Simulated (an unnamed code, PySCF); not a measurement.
Molecule: trifluoro-[(2-methylpropan-2-yl)oxy]silane, C₄H₉F₃OSi, net charge 0, singlet state. 
Geometry from a B3LYP-D3(BJ)/def2-TZVP (unnamed code) optimisation:
```xyz
18

C     -2.1803     0.4078     1.6902
C     -1.5059     0.1751     0.3456
C     -1.7139    -1.2578    -0.1336
C     -1.9776     1.1839    -0.6950
O     -0.0879     0.4129     0.5802
Si     1.2289    -0.0677    -0.1754
F      1.5888    -1.5805     0.1094
F      1.1280     0.0775    -1.7487
F      2.4411     0.8072     0.3198
H     -1.8062    -0.2995     2.4308
H     -3.2597     0.2797     1.6000
H     -1.9773     1.4185     2.0441
H     -1.3128    -1.9688     0.5890
H     -2.7784    -1.4586    -0.2595
H     -1.2286    -1.4260    -1.0973
H     -1.4645     1.0294    -1.6447
H     -1.7782     2.1997    -0.3532
H     -3.0504     1.0791    -0.8634
```


Quantity: enthalpy of formation at 298 K (from the atomisation energy, B3LYP-D3(BJ)/def2-TZVP harmonic zero-point and thermal terms from PySCF, and the atoms' enthalpies of formation in the G2/97 table, which holds older values for B and Si; no spin-orbit terms, and no core term in the frozen-core levels), in kcal/mol. Valence correlation only, unless marked. UHF or UKS for open shells. No spin-orbit coupling. No relativistic terms. The coupled-cluster limit lacks core correlation, which all-electron functionals hold. CBS marks a two-point X^-3 extrapolation of the correlation energy; Hartree-Fock from the larger set. The bracket is a focal-point correction in the basis named.

| level | program | enthalpy of formation at 298 K (kcal/mol) |
|---|---|---|
| r2SCAN/def2-TZVPD | unnamed code | -383.2 |
| B97M-V/def2-TZVPD | unnamed code | -381.4 |
| PBE0/6-31G* | unnamed code | -368.6 |
| CAM-B3LYP/def2-TZVPD | unnamed code | -380.8 |
| LC-wPBE/def2-TZVPD | unnamed code | -378.2 |
| B2GP-PLYP-D4/def2-TZVPD | unnamed code + dftd4 | -363.9 |
| RI-MP2/cc-pV(T+d)Z | unnamed code | -385.0 |
| CCSD/STO-3G | unnamed code | -205.9 |
| CCSD/cc-pV(D+d)Z | unnamed code | -215.4 |
| RI-MP2/CBS(cc-pV(T+d)Z,cc-pV(Q+d)Z)+[CCSD(T)-MP2]/cc-pV(T+d)Z | unnamed code | -390.3 |
